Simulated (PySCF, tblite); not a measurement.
# C₂H₅N: changes of charge, electronic excitations, EPR parameters, part 2 of 3

tblite 0.8.0 and PySCF 2.14.0. Atoms count from 0. Earlier steps stand in the parts before.

## (14) Single point (C2H5N): wB97X-D3(BJ)/ma-def2-TZVP in dichloromethane

Geometry: PBE0-D3(BJ)/def2-SVP.

Job settings and geometry (Å):

```
{"job": {"kind": "sp", "xc": "wB97X", "basis": "ma-def2-TZVP", "d3": "d3bj", "grid": 2, "solvent": "dichloromethane"}, "charge": 0, "multiplicity": 1}
C      0.781602    -0.069563     0.006965
C     -0.654411    -0.423059    -0.011796
N     -0.194223     0.832135    -0.578283
H      1.233259     0.182325     0.973804
H      1.473019    -0.540032    -0.700967
H     -1.030982    -1.156288    -0.733674
H     -1.195032    -0.415245     0.942078
H     -0.393262     1.606510     0.052454
```

The program printed:

```text
final grid: 60272 points
cycle   1  E = -134.0419957612  dE = -6.571e-04  |g| = 1.671e-02  |ddm| = 1.438e-01
cycle   2  E = -134.0420630441  dE = -6.728e-05  |g| = 1.407e-02  |ddm| = 4.239e-02
cycle   3  E = -134.0421038093  dE = -4.077e-05  |g| = 2.652e-03  |ddm| = 1.080e-02
cycle   4  E = -134.0421092007  dE = -5.391e-06  |g| = 8.115e-04  |ddm| = 1.071e-02
cycle   5  E = -134.0421097717  dE = -5.710e-07  |g| = 2.188e-04  |ddm| = 3.327e-03
cycle   6  E = -134.0421097994  dE = -2.764e-08  |g| = 8.502e-05  |ddm| = 4.616e-04
cycle   7  E = -134.0421098043  dE = -4.968e-09  |g| = 1.115e-05  |ddm| = 2.860e-04
converged SCF energy = -134.0421098043
```

Run time: 2.6 s. Hardware: 1 thread of Arm Neoverse V1, shared host; peak memory 0.55 GiB.

## (15) Single point (C₂H₅N+ (doublet), C1C[NH+]1): wB97X-D3(BJ)/ma-def2-TZVP in dichloromethane

Geometry: PBE0-D3(BJ)/def2-SVP.

Job settings and geometry (Å):

```
{"job": {"kind": "sp", "xc": "wB97X", "basis": "ma-def2-TZVP", "d3": "d3bj", "grid": 2, "solvent": "dichloromethane"}, "charge": 1, "multiplicity": 2}
C      0.813729    -0.095051     0.046791
C     -0.671807    -0.452191     0.020881
N     -0.181990     0.807649    -0.365828
H      1.374501     0.180248     0.950068
H      1.405955    -0.571257    -0.749650
H     -0.956515    -1.139060    -0.790909
H     -1.325730    -0.468884     0.903081
H     -0.419180     1.775564    -0.107444
```

The program printed:

```text
final grid: 60272 points
cycle   1  E = -133.7899894263  dE = -3.796e-04  |g| = 7.685e-03  |ddm| = 7.354e-02
cycle   2  E = -133.7900175452  dE = -2.812e-05  |g| = 5.670e-03  |ddm| = 1.843e-02
cycle   3  E = -133.7900320110  dE = -1.447e-05  |g| = 1.404e-03  |ddm| = 4.097e-03
cycle   4  E = -133.7900347236  dE = -2.713e-06  |g| = 4.948e-04  |ddm| = 3.385e-03
cycle   5  E = -133.7900355426  dE = -8.190e-07  |g| = 3.223e-04  |ddm| = 1.064e-03
cycle   6  E = -133.7900359752  dE = -4.327e-07  |g| = 1.374e-04  |ddm| = 8.968e-04
cycle   7  E = -133.7900360678  dE = -9.255e-08  |g| = 3.445e-05  |ddm| = 5.290e-04
cycle   8  E = -133.7900360722  dE = -4.445e-09  |g| = 9.083e-06  |ddm| = 1.129e-04
converged SCF energy = -133.7900360722
```

Run time: 4.9 s. Hardware: 1 thread of Arm Neoverse V1, shared host; peak memory 0.55 GiB.

## (16) Changes of charge: wB97X-D3(BJ)/ma-def2-TZVP

This step combines the energies above: geometries from PBE0-D3(BJ)/def2-SVP, zero-point and thermal terms from PBE0-D3(BJ)/def2-SVP.

Job settings and geometry (Å):

```
{"job": {"kind": "rx", "dirs": [1], "geom": {"xc": "PBE0", "basis": "def2-SVP", "d3": "d3bj", "grid": 1}, "hess": 1, "level": {"xc": "wB97X", "basis": "ma-def2-TZVP", "d3": "d3bj", "solvents": ["dichloromethane"]}}, "charge": 0, "multiplicity": 1}
C      0.781602    -0.069563     0.006965
C     -0.654411    -0.423059    -0.011796
N     -0.194223     0.832135    -0.578283
H      1.233259     0.182325     0.973804
H      1.473019    -0.540032    -0.700967
H     -1.030982    -1.156288    -0.733674
H     -1.195032    -0.415245     0.942078
H     -0.393262     1.606510     0.052454
```

Output (the driver's rows laid out field by field):

```text
ionisation and electron attachment, wB97X-D3(BJ)/ma-def2-TZVP // PBE0-D3(BJ)/def2-SVP

row 1
  change                  oxidation
  charge                  1
  multiplicity            2
  vertical_ev             9.8516
  vertical_s2             0.754
  formula                 C2H5N
  smiles                  C1C[NH+]1
  kept                    yes
  pieces                  1
  point_group             Cs
  adiabatic_electronic_ev 9.3027
  adiabatic_ev            9.2223
  free_energy_ev          9.1988
  s2                      0.754
  bonds_moved             0 1 1.479 1.528; 1 2 1.452 1.406; 0 2 1.452 1.406; 2 7 1.018 1.03
  spin_on                 2 N 0.822
  charge_moved            2 N 0.43; 7 H 0.108; 3 H 0.09; 6 H 0.09
  vertical_back_ev        8.7081
  relaxation_parent_ev    0.5946
  relaxation_ion_ev       0.5489
  reorganisation_ev       1.1435
  solution                solvent dichloromethane, absolute_potential_v 6.7554, solvation_parent_kj -16.23, solvation_ion_kj -251.98
```

Wall time 1.9 min (1 thread of Arm Neoverse V1, shared host); peak memory 0.55 GiB.

Energy taken up on oxidation, or given off on reduction (eV; adiabatic with zero-point energy):

```csv
change,product,vertical,adiabatic,free energy,reorganisation,⟨S²⟩
oxidation (multiplicity 2),C1C[NH+]1,9.85,9.22,9.20,1.14,0.75
```

On oxidation to multiplicity 2 charge changes most on N2 (+0.43 e), H7 (+0.11 e), H3 (+0.09 e); the spin sits on N2 (0.82); the bond C0–C1 goes from 1.479 to 1.528 Å; the absolute potential is 6.76 V in dichloromethane.

## (17) Electronic excitations: TDDFT CAM-B3LYP/def2-SVPD

Job settings and geometry (Å):

```
{"job": {"kind": "uv", "xc": "CAM-B3LYP", "basis": "def2-SVPD", "nstates": 6, "ntriplets": 0}, "charge": 0, "multiplicity": 1}
C      0.781602    -0.069563     0.006965
C     -0.654411    -0.423059    -0.011796
N     -0.194223     0.832135    -0.578283
H      1.233259     0.182325     0.973804
H      1.473019    -0.540032    -0.700967
H     -1.030982    -1.156288    -0.733674
H     -1.195032    -0.415245     0.942078
H     -0.393262     1.606510     0.052454
```

Level: TDDFT CAM-B3LYP/def2-SVPD, vertical, gas phase, core orbitals frozen in the response.

The program printed:

```text
coarse grid: 6336 points
cycle   1  E = -133.7198644661  dE =  3.738e-01  |g| = 2.527e-01  |ddm| = 3.575e+00
cycle   2  E = -133.7255608690  dE = -5.696e-03  |g| = 2.319e-01  |ddm| = 1.320e+00
cycle   3  E = -133.7365974460  dE = -1.104e-02  |g| = 4.755e-02  |ddm| = 4.861e-01
cycle   4  E = -133.7370608854  dE = -4.634e-04  |g| = 7.695e-03  |ddm| = 9.053e-02
cycle   5  E = -133.7370753359  dE = -1.445e-05  |g| = 3.108e-03  |ddm| = 2.225e-02
cycle   6  E = -133.7370778385  dE = -2.503e-06  |g| = 6.255e-04  |ddm| = 6.785e-03
final grid: 60272 points
cycle   7  E = -133.7591246193  dE = -1.661e-05  |g| = 2.974e-03  |ddm| = 3.771e-02
cycle   8  E = -133.7591248922  dE = -2.728e-07  |g| = 2.913e-03  |ddm| = 9.765e-03
cycle   9  E = -133.7591268817  dE = -1.990e-06  |g| = 2.420e-04  |ddm| = 4.341e-03
cycle  10  E = -133.7591268905  dE = -8.832e-09  |g| = 1.568e-04  |ddm| = 6.443e-04
cycle  11  E = -133.7591268959  dE = -5.351e-09  |g| = 1.025e-05  |ddm| = 2.203e-04
cycle  12  E = -133.7591268959  dE = -4.053e-11  |g| = 2.170e-06  |ddm| = 4.066e-05
converged SCF energy = -133.7591268959

Static polarisability (au): isotropic 31.987, principal 29.527 31.826 34.608

Singlet excitations
state   eV       nm        f      main configurations
  1   6.7883    182.6   0.00128   H->L 0.81, H->L+2 0.17
  2   7.7012    161.0   0.03305   H->L+2 0.80, H->L 0.17
  3   7.7462    160.1   0.00698   H->L+1 0.97
  4   8.3768    148.0   0.07775   H->L+3 0.95
  5   8.9744    138.2   0.04416   H->L+5 0.91
  6   9.0349    137.2   0.01918   H-1->L 0.87
```

Run time: 3.8 s. Hardware: 1 thread of Arm Neoverse V1, shared host.

The orbitals next to the gap, with their largest atomic shares:

```csv
orbital,eV,atoms
HOMO−3,-11.94,"C1 27 %, C0 27 %, H6 12 %"
HOMO−2,-11.43,"N2 45 %, C0 20 %, C1 20 %"
HOMO−1,-10.95,"C1 29 %, C0 29 %, N2 22 %"
HOMO,-8.66,"N2 58 %, C0 14 %, C1 14 %"
LUMO,1.54,"C1 23 %, C0 23 %, H6 13 %"
LUMO+1,2.13,"C0 18 %, C1 18 %, H3 14 %"
LUMO+2,2.38,"H7 30 %, H5 12 %, H4 12 %"
```

With each of the 6 states as a Gaussian band of 0.4 eV half-width at 1/e, the curve within the window shown has maxima at 147 nm (ε 3,500) L/(mol cm). Beyond the last state computed it falls off for lack of states. The curve at chosen wavelengths:

| nm | ε (L/mol/cm) |
| --- | --- |
| 133 | 1246 |
| 136 | 2368 |
| 138 | 2838 |
| 141 | 3055 |
| 144 | 3263 |
| 146 | 3461 |
| 149 | 3423 |
| 152 | 2865 |
| 154 | 2446 |
| 157 | 2060 |
| 160 | 1882 |
| 162 | 1725 |
| 165 | 1337 |
| 168 | 864 |
| 171 | 471 |
| 173 | 293 |
| 176 | 143 |
| 179 | 84 |
| 181 | 68 |
| 184 | 56 |
| 187 | 46 |
| 189 | 39 |
| 192 | 27 |
| 195 | 17 |
| 197 | 12 |
| 200 | 6 |

Ground-state properties from the same run:

| property | computed |
| --- | --- |
| dipole moment (D) | 1.72 |
| polarisability (Å³) | 4.74 |
| HOMO–LUMO gap (eV) | 10.20 |
| −ε(HOMO) (eV) | 8.66 |

## (18) EPR parameters (C2H5N+ (doublet), C1C[NH+]1): UKS B3LYP, pcH-1 on C H N

Job settings and geometry (Å):

```
{"job": {"kind": "epr", "basis": "pcH-1"}, "charge": 1, "multiplicity": 2}
C      0.813729    -0.095051     0.046791
C     -0.671807    -0.452191     0.020881
N     -0.181990     0.807649    -0.365828
H      1.374501     0.180248     0.950068
H      1.405955    -0.571257    -0.749650
H     -0.956515    -1.139060    -0.790909
H     -1.325730    -0.468884     0.903081
H     -0.419180     1.775564    -0.107444
```

Method: UKS B3LYP, pcH-1 on C H N, non-relativistic, mean-field spin-orbit, GIAO.

The program printed:

```text
UKS, coarse grid
  cycle   1  E = -133.57758335  |g| = 1.93e-01
  cycle   2  E = -133.56793778  |g| = 2.64e-01
  cycle   3  E = -133.59675494  |g| = 4.53e-02
  cycle   4  E = -133.59746873  |g| = 1.83e-02
  cycle   5  E = -133.59765075  |g| = 6.10e-03
  cycle   6  E = -133.59767573  |g| = 1.52e-03
  cycle   7  E = -133.59767844  |g| = 4.39e-04
UKS, final grid
  cycle   1  E = -133.59765547  |g| = 3.09e-04
  cycle   2  E = -133.59765548  |g| = 4.15e-04
  cycle   3  E = -133.59765555  |g| = 6.68e-05
  cycle   4  E = -133.59765556  |g| = 5.60e-05
  cycle   5  E = -133.59765556  |g| = 1.65e-05
internal stability: stable
E = -133.59765556 Eh   <S^2> = 0.7533 (exact 0.7500)
g shifts (ppm)      1          2          3
  rmc          -213       -213       -213
  gc             17         23         23
  oz_so         -74       2061       3054
  total        -270       1872       2865
hyperfine (MHz)  atom isotope    a_iso     a_fc   dipolar eigenvalues
    0   13C     -22.81     -22.81    -13.21     -5.99     19.20
    1   13C     -22.80     -22.80    -13.21     -5.99     19.20
    2   14N      70.64      70.64    -39.47    -38.47     77.95
    3    1H      49.90      49.90     -9.01     -3.94     12.95
    4    1H     135.25     135.25     -9.16     -6.19     15.35
    5    1H     135.20     135.20     -9.16     -6.19     15.35
    6    1H      49.87      49.87     -9.01     -3.94     12.95
    7    1H     -40.52     -40.52    -42.37    -12.25     54.62
```

It took 22 s on 1 thread of Arm Neoverse V1, shared host.

Principal g values 2.00205, 2.00419, 2.00518; g(iso) = 2.00381, against 2.00232 for a free electron.

Mean a(iso) over the nuclei that a row names, and the largest dipolar term of the row (other rows stand at the frozen geometry):

```
        nuclei  isotope  a(iso) (MHz)  a(iso) (G, at g = 2.0023)  largest dipolar term (MHz)
H3, H4, H5, H6       1H          92.6                       33.0                        15.4
            N2      14N          70.6                       25.2                        77.9
            H7       1H         -40.5                      -14.5                        54.6
        C0, C1      13C         -22.8                       -8.1                        19.2
```

Mulliken spin populations:

| atom | value (e) |
| --- | --- |
| C0 | 0.04 |
| C1 | 0.04 |
| N2 | 0.80 |
| H3 | 0.02 |
| H4 | 0.05 |
| H5 | 0.05 |
| H6 | 0.02 |
| H7 | -0.02 |

In first order the couplings over 0.8 MHz of 1H, 14N give 30 distinct lines over 197.0 G, if the averaged nuclei exchange fast.

## (19) Spectra of the species

Job settings and geometry (Å):

```
{"job": {"kind": "rx", "dirs": [1], "geom": {"xc": "PBE0", "basis": "def2-SVP", "d3": "d3bj", "grid": 1}, "hess": 1, "level": {"xc": "wB97X", "basis": "ma-def2-TZVP", "d3": "d3bj", "solvents": ["dichloromethane"]}, "spectra": true}, "charge": 0, "multiplicity": 1}
C      0.781602    -0.069563     0.006965
C     -0.654411    -0.423059    -0.011796
N     -0.194223     0.832135    -0.578283
H      1.233259     0.182325     0.973804
H      1.473019    -0.540032    -0.700967
H     -1.030982    -1.156288    -0.733674
H     -1.195032    -0.415245     0.942078
H     -0.393262     1.606510     0.052454
```

The program printed:

```text
uv C1CN1 +0: TDDFT CAM-B3LYP/def2-SVPD, vertical, gas phase, core orbitals frozen in the response
epr C1C[NH+]1 +1: UKS B3LYP, pcH-1 on C H N, non-relativistic, mean-field spin-orbit, GIAO
```

Run time: 26 s. Hardware: 1 thread of Arm Neoverse V1, shared host.

This step only lists the spectra that were run on the species above.

## (20) Single point (C₂H₅N): BLYP-D3(BJ)/def2-SVP

Geometry: PBE0-D3(BJ)/def2-SVP.

Job settings and geometry (Å):

```
{"job": {"kind": "sp", "xc": "BLYP", "basis": "def2-SVP", "d3": "d3bj", "grid": 2, "scf": {"damp": 0.5}}, "charge": 0, "multiplicity": 1}
C      0.781602    -0.069563     0.006965
C     -0.654411    -0.423059    -0.011796
N     -0.194223     0.832135    -0.578283
H      1.233259     0.182325     0.973804
H      1.473019    -0.540032    -0.700967
H     -1.030982    -1.156288    -0.733674
H     -1.195032    -0.415245     0.942078
H     -0.393262     1.606510     0.052454
```

The program printed:

```text
damping 0.50 in the first 6 cycles
final grid: 60272 points
cycle   1  E = -133.7210097378  dE =  2.446e-01  |g| = 3.672e-01  |ddm| = 2.816e+00
cycle   2  E = -133.7552309632  dE = -3.422e-02  |g| = 1.363e-01  |ddm| = 5.388e-01
cycle   3  E = -133.7583973314  dE = -3.166e-03  |g| = 5.407e-02  |ddm| = 1.456e-01
cycle   4  E = -133.7589354348  dE = -5.381e-04  |g| = 2.927e-02  |ddm| = 8.876e-02
cycle   5  E = -133.7590637057  dE = -1.283e-04  |g| = 1.472e-02  |ddm| = 3.450e-02
cycle   6  E = -133.7589137643  dE =  1.499e-04  |g| = 3.019e-02  |ddm| = 4.440e-02
cycle   7  E = -133.7582561775  dE =  6.576e-04  |g| = 6.288e-02  |ddm| = 8.273e-02
cycle   8  E = -133.7591123989  dE = -8.562e-04  |g| = 4.927e-04  |ddm| = 5.507e-02
cycle   9  E = -133.7591124618  dE = -6.286e-08  |g| = 1.320e-04  |ddm| = 6.508e-04
cycle  10  E = -133.7591124659  dE = -4.146e-09  |g| = 1.053e-05  |ddm| = 1.173e-04
converged SCF energy = -133.7591124659
```

Run time: 1.9 s. Hardware: 1 thread of Arm Neoverse V1, shared host.

## (21) Single point (C₂H₅N+ (doublet)): BLYP-D3(BJ)/def2-SVP

Geometry: PBE0-D3(BJ)/def2-SVP, that of another charge or spin state.

Settings changed since step 20:

```diff
@@ -1,2 +1,2 @@
-{"job": {"kind": "sp", "xc": "BLYP", "basis": "def2-SVP", "d3": "d3bj", "grid": 2, "scf": {"damp": 0.5}}, "charge": 0, "multiplicity": 1}
+{"job": {"kind": "sp", "xc": "BLYP", "basis": "def2-SVP", "d3": "d3bj", "grid": 2, "scf": {"damp": 0.5}}, "charge": 1, "multiplicity": 2}
 C      0.781602    -0.069563     0.006965
```

The program printed:

```text
damping 0.50 in the first 6 cycles
final grid: 60272 points
cycle   1  E = -133.3955327531  dE =  5.701e-01  |g| = 1.948e-01  |ddm| = 1.986e+00
cycle   2  E = -133.3988078397  dE = -3.275e-03  |g| = 1.784e-01  |ddm| = 3.330e-01
cycle   3  E = -133.3996972144  dE = -8.894e-04  |g| = 1.812e-01  |ddm| = 2.997e-01
cycle   4  E = -133.3999201623  dE = -2.229e-04  |g| = 1.758e-01  |ddm| = 2.962e-01
cycle   5  E = -133.4014658276  dE = -1.546e-03  |g| = 1.700e-01  |ddm| = 2.866e-01
cycle   6  E = -133.2688142688  dE =  1.327e-01  |g| = 5.464e-01  |ddm| = 6.008e-01
cycle   7  E = -132.6431986984  dE =  6.256e-01  |g| = 1.228e+00  |ddm| = 1.340e+00
cycle   8  E = -133.4113253745  dE = -7.681e-01  |g| = 9.142e-02  |ddm| = 9.378e-01
cycle   9  E = -133.4150181435  dE = -3.693e-03  |g| = 2.276e-02  |ddm| = 6.931e-02
cycle  10  E = -133.4151893814  dE = -1.712e-04  |g| = 1.135e-02  |ddm| = 2.207e-02
cycle  11  E = -133.4152473690  dE = -5.799e-05  |g| = 3.710e-03  |ddm| = 9.260e-03
cycle  12  E = -133.4152540355  dE = -6.666e-06  |g| = 4.377e-04  |ddm| = 3.142e-03
cycle  13  E = -133.4152541419  dE = -1.064e-07  |g| = 9.869e-05  |ddm| = 5.927e-04
cycle  14  E = -133.4152541487  dE = -6.825e-09  |g| = 3.737e-05  |ddm| = 1.705e-04
converged SCF energy = -133.4152541487
```

Run time: 3.6 s. Hardware: 1 thread of Arm Neoverse V1, shared host.

## (22) Single point (C₂H₅N): BLYP-D3(BJ)/def2-SVP

Geometry: PBE0-D3(BJ)/def2-SVP, that of another charge or spin state.

Job settings and geometry (Å):

```
{"job": {"kind": "sp", "xc": "BLYP", "basis": "def2-SVP", "d3": "d3bj", "grid": 2, "scf": {"damp": 0.5}}, "charge": 0, "multiplicity": 1}
C      0.813729    -0.095051     0.046791
C     -0.671807    -0.452191     0.020881
N     -0.181990     0.807649    -0.365828
H      1.374501     0.180248     0.950068
H      1.405955    -0.571257    -0.749650
H     -0.956515    -1.139060    -0.790909
H     -1.325730    -0.468884     0.903081
H     -0.419180     1.775564    -0.107444
```

The program printed:

```text
damping 0.50 in the first 6 cycles
final grid: 60272 points
cycle   1  E = -133.6956671027  dE =  2.967e-01  |g| = 4.027e-01  |ddm| = 2.822e+00
cycle   2  E = -133.7341815730  dE = -3.851e-02  |g| = 1.511e-01  |ddm| = 5.583e-01
cycle   3  E = -133.7381720787  dE = -3.991e-03  |g| = 6.053e-02  |ddm| = 1.766e-01
cycle   4  E = -133.7388474535  dE = -6.754e-04  |g| = 2.976e-02  |ddm| = 9.270e-02
cycle   5  E = -133.7389873321  dE = -1.399e-04  |g| = 1.364e-02  |ddm| = 3.445e-02
cycle   6  E = -133.7388790387  dE =  1.083e-04  |g| = 2.642e-02  |ddm| = 4.011e-02
cycle   7  E = -133.7384516428  dE =  4.274e-04  |g| = 5.208e-02  |ddm| = 6.994e-02
cycle   8  E = -133.7390283618  dE = -5.767e-04  |g| = 4.037e-04  |ddm| = 4.568e-02
cycle   9  E = -133.7390284046  dE = -4.281e-08  |g| = 1.079e-04  |ddm| = 5.218e-04
cycle  10  E = -133.7390284073  dE = -2.704e-09  |g| = 9.316e-06  |ddm| = 9.198e-05
converged SCF energy = -133.7390284073
```

Run time: 1.9 s. Hardware: 1 thread of Arm Neoverse V1, shared host.

## (23) Single point (C2H5N+ (doublet), C1C[NH+]1): BLYP-D3(BJ)/def2-SVP

Geometry: PBE0-D3(BJ)/def2-SVP.

Settings changed since step 22:

```diff
@@ -1,2 +1,2 @@
-{"job": {"kind": "sp", "xc": "BLYP", "basis": "def2-SVP", "d3": "d3bj", "grid": 2, "scf": {"damp": 0.5}}, "charge": 0, "multiplicity": 1}
+{"job": {"kind": "sp", "xc": "BLYP", "basis": "def2-SVP", "d3": "d3bj", "grid": 2, "scf": {"damp": 0.5}}, "charge": 1, "multiplicity": 2}
 C      0.813729    -0.095051     0.046791
```

The program printed:

```text
damping 0.50 in the first 6 cycles
final grid: 60272 points
cycle   1  E = -133.4201422824  dE =  5.722e-01  |g| = 1.713e-01  |ddm| = 1.978e+00
cycle   2  E = -133.4291141868  dE = -8.972e-03  |g| = 1.170e-01  |ddm| = 2.569e-01
cycle   3  E = -133.4325712123  dE = -3.457e-03  |g| = 8.645e-02  |ddm| = 1.481e-01
cycle   4  E = -133.4343754468  dE = -1.804e-03  |g| = 5.778e-02  |ddm| = 1.100e-01
cycle   5  E = -133.4352493735  dE = -8.739e-04  |g| = 4.175e-02  |ddm| = 7.341e-02
cycle   6  E = -133.4316219364  dE =  3.627e-03  |g| = 9.748e-02  |ddm| = 1.041e-01
cycle   7  E = -133.4135408292  dE =  1.808e-02  |g| = 2.200e-01  |ddm| = 2.342e-01
cycle   8  E = -133.4360439993  dE = -2.250e-02  |g| = 2.406e-03  |ddm| = 1.607e-01
cycle   9  E = -133.4360463553  dE = -2.356e-06  |g| = 9.918e-04  |ddm| = 2.483e-03
cycle  10  E = -133.4360467827  dE = -4.274e-07  |g| = 3.695e-04  |ddm| = 1.178e-03
cycle  11  E = -133.4360468537  dE = -7.095e-08  |g| = 1.004e-04  |ddm| = 3.692e-04
cycle  12  E = -133.4360468597  dE = -6.059e-09  |g| = 1.630e-05  |ddm| = 1.299e-04
converged SCF energy = -133.4360468597
```

Wall time 3.2 s (1 thread of Arm Neoverse V1, shared host).

## (24) Single point (C2H5N): BLYP-D3(BJ)/def2-SVP in dichloromethane

Geometry: PBE0-D3(BJ)/def2-SVP.

Job settings and geometry (Å):

```
{"job": {"kind": "sp", "xc": "BLYP", "basis": "def2-SVP", "d3": "d3bj", "grid": 2, "solvent": "dichloromethane", "scf": {"damp": 0.5}}, "charge": 0, "multiplicity": 1}
C      0.781602    -0.069563     0.006965
C     -0.654411    -0.423059    -0.011796
N     -0.194223     0.832135    -0.578283
H      1.233259     0.182325     0.973804
H      1.473019    -0.540032    -0.700967
H     -1.030982    -1.156288    -0.733674
H     -1.195032    -0.415245     0.942078
H     -0.393262     1.606510     0.052454
```

The program printed:

```text
damping 0.50 in the first 6 cycles
final grid: 60272 points
cycle   1  E = -133.7297162799  dE =  2.362e-01  |g| = 3.513e-01  |ddm| = 2.816e+00
cycle   2  E = -133.7610533020  dE = -3.134e-02  |g| = 1.195e-01  |ddm| = 4.658e-01
cycle   3  E = -133.7635818594  dE = -2.529e-03  |g| = 4.275e-02  |ddm| = 1.190e-01
cycle   4  E = -133.7639331672  dE = -3.513e-04  |g| = 2.098e-02  |ddm| = 6.205e-02
cycle   5  E = -133.7640014377  dE = -6.827e-05  |g| = 9.520e-03  |ddm| = 2.206e-02
cycle   6  E = -133.7639526461  dE =  4.879e-05  |g| = 1.787e-02  |ddm| = 2.595e-02
cycle   7  E = -133.7637519512  dE =  2.007e-04  |g| = 3.545e-02  |ddm| = 4.458e-02
cycle   8  E = -133.7640213785  dE = -2.694e-04  |g| = 3.200e-04  |ddm| = 2.933e-02
cycle   9  E = -133.7640214052  dE = -2.679e-08  |g| = 8.383e-05  |ddm| = 3.938e-04
cycle  10  E = -133.7640214069  dE = -1.631e-09  |g| = 8.332e-06  |ddm| = 6.909e-05
converged SCF energy = -133.7640214069
```

It took 1.5 s on 1 thread of Arm Neoverse V1, shared host.

[end of part 2 of 3]
